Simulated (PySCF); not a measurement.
Isomers of C4H7FS, mass 106.025 u with the commonest isotopes. Computed with PBE0/def2-SVPD in PySCF (dipole) on a GFN2-xTB geometry, gas phase. One conformer each, none proved a minimum here; rigid rotors.

Question: Order these by out-of-plane moment Σ m c² = (Ia + Ib − Ic)/2, smallest first.
A. `[CH3:1]/[CH:2]=[C:3](\[F:4])[S:5][CH3:6]` with C2–C3–S5–C6 174°
B. `[F:1][C@@H:2]1[CH2:3][CH2:4][CH2:5][S:6]1` with F1–C2–C3–C4 -79°, C2–C3–C4–C5 -50°, C3–C4–C5–S6 37°, C4–C5–S6–C2 -12°
C. `[CH3:1]/[CH:2]=[C:3](/[F:4])[S:5][CH3:6]` with C2–C3–S5–C6 -166°
D. `[CH3:1][C@@H:2]1[S:3][C@@H:4]1[CH2:5][F:6]` with S3–C4–C5–F6 -158°

Answer: A (3.46 u·Å²), C (4.81 u·Å²), D (20.21 u·Å²), B (26.19 u·Å²).

Question: Order these by radius of gyration √(Σ m r²/M), smallest first.
A. `[F:1][C@@H:2]1[CH2:3][CH2:4][CH2:5][S:6]1` with F1–C2–C3–C4 -79°, C2–C3–C4–C5 -50°, C3–C4–C5–S6 37°, C4–C5–S6–C2 -12°
B. `[CH3:1]/[CH:2]=[C:3](\[F:4])[S:5][CH3:6]` with C2–C3–S5–C6 174°
C. `[CH3:1]/[CH:2]=[C:3](/[F:4])[S:5][CH3:6]` with C2–C3–S5–C6 -166°
D. `[CH3:1][C@@H:2]1[S:3][C@@H:4]1[CH2:5][F:6]` with S3–C4–C5–F6 -158°

Answer: A (1.584 Å), D (1.774 Å), C (1.805 Å), B (1.870 Å).

Question: Order these by rotational constant A, largest first.
A. `[CH3:1]/[CH:2]=[C:3](\[F:4])[S:5][CH3:6]` with C2–C3–S5–C6 174°
B. `[CH3:1]/[CH:2]=[C:3](/[F:4])[S:5][CH3:6]` with C2–C3–S5–C6 -166°
C. `[CH3:1][C@@H:2]1[S:3][C@@H:4]1[CH2:5][F:6]` with S3–C4–C5–F6 -158°
D. `[F:1][C@@H:2]1[CH2:3][CH2:4][CH2:5][S:6]1` with F1–C2–C3–C4 -79°, C2–C3–C4–C5 -50°, C3–C4–C5–S6 37°, C4–C5–S6–C2 -12°

Answer: A (6679 MHz), B (4777 MHz), C (4359 MHz), D (3845 MHz).

| SMILES | point group | Ia (u·Å²) | Ib (u·Å²) | Ic (u·Å²) | κ | μa (D) | μb (D) | μc (D) |
| --- | --- | --- | --- | --- | --- | --- | --- | --- |
| C/C=C(/F)SC | C1 | 105.79 | 244.46 | 340.63 | -0.65 | 0.31 | 0.26 | 0.40 |
| C/C=C(\F)SC | near Cs | 75.66 | 298.40 | 367.15 | -0.88 | 0.22 | 0.31 | 0.17 |
| C[C@@H]1S[C@@H]1CF | C1 | 115.95 | 237.82 | 313.34 | -0.63 | 0.18 | 0.58 | 0.23 |
| F[C@@H]1CCCS1 | C1 | 131.43 | 160.67 | 239.73 | 0.19 | 1.28 | 2.18 | 1.10 |

Cost: 4 timed runs behind this (TDDFT PBE0/def2-SVPD; inputs of 13 atoms) took 12 to 28 s of wall time each, on one thread of various AMD EPYC, Arm Neoverse and Intel Xeon processors. The hosts were shared, so the times are rough.
